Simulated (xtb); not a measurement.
xtb input:

```bash
xtb mol.xyz --gfn 2 --sp --chrg 1 --uhf 0
```
mol.xyz:
```
4

O     -0.02110053     1.07219571    -0.07455918
H     -0.94565317     1.39081582     0.04769402
Cl     0.03136922    -0.67222547    -0.00316626
H      0.58118065     1.45945141     0.60260595
```

### Question
Predict the final energy.

### Answer
-9.06388 Eh (GFN2-xTB).

It need not be the lowest isomer of its formula.
